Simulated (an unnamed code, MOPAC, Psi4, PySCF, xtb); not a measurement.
Two geometries of acetic acid, C2H4O2, SMILES O=C(C)O, relaxed at B3LYP-D3(BJ)/def2-SVP with one dihedral held; other torsions can differ between them too.

Structure A

```
8

C     -0.9798    -0.1459     0.0084
C      0.4440     0.3273    -0.1623
O      1.3634    -0.4584     0.5025
O      0.7834     1.2502    -0.8439
H     -1.6687     0.4983    -0.5514
H     -1.0611    -1.1867    -0.3423
H     -1.2532    -0.1497     1.0764
H      1.4217    -0.1966     1.4321
```

Structure B

```
8

C      0.9800    -0.1704     0.0149
C     -0.4405     0.2982    -0.2299
O     -1.3994    -0.4398     0.4033
O     -0.7417     1.2333    -0.9140
H      1.6806     0.4631    -0.5419
H      1.1068    -1.2184    -0.3057
H      1.2098    -0.1265     1.0912
H     -1.1784    -1.3811     0.3654
```

Which is lower in energy at the level CCSD(T) on RHF/cc-pVTZ, frozen core // B3LYP-D3(BJ)/def2-SVP in the unnamed code, and by how much?

B is lower, by 4.24 kcal/mol (dihedral O4–C2–O3–H8: 100° in A, 140° in B).

E(B) − E(A) in kcal/mol at the other levels, on the same two geometries: PBE0/def2-TZVP // B3LYP-D3(BJ)/def2-SVP (Psi4) -4.53; PBE0-D3(BJ)/def2-TZVP // B3LYP-D3(BJ)/def2-SVP (Psi4) -4.55; PBE/def2-TZVP // B3LYP-D3(BJ)/def2-SVP (Psi4) -4.86; PBE-D3(BJ)/def2-TZVP // B3LYP-D3(BJ)/def2-SVP (Psi4) -4.89; r2SCAN/def2-TZVP // B3LYP-D3(BJ)/def2-SVP (Psi4) -4.86; RHF/cc-pVTZ // B3LYP-D3(BJ)/def2-SVP (unnamed code) -3.59; MP2 on RHF/cc-pVTZ, frozen core // B3LYP-D3(BJ)/def2-SVP (unnamed code) -4.36; CCSD on RHF/cc-pVTZ, frozen core // B3LYP-D3(BJ)/def2-SVP (unnamed code) -4.08; PM6, restricted, heats of formation // B3LYP-D3(BJ)/def2-SVP (MOPAC) -2.32; PM3, restricted, heats of formation // B3LYP-D3(BJ)/def2-SVP (MOPAC) -2.19; GFN1-xTB // B3LYP-D3(BJ)/def2-SVP (xtb) -2.79; restricted B3LYP/6-31G*, spherical d // B3LYP-D3(BJ)/def2-SVP (PySCF) -4.56; restricted Hartree-Fock/6-31G*, spherical d // B3LYP-D3(BJ)/def2-SVP (PySCF) -3.57; restricted B3LYP/LANL2DZ // B3LYP-D3(BJ)/def2-SVP (PySCF) -3.58; restricted Hartree-Fock/LANL2DZ // B3LYP-D3(BJ)/def2-SVP (PySCF) -2.29.
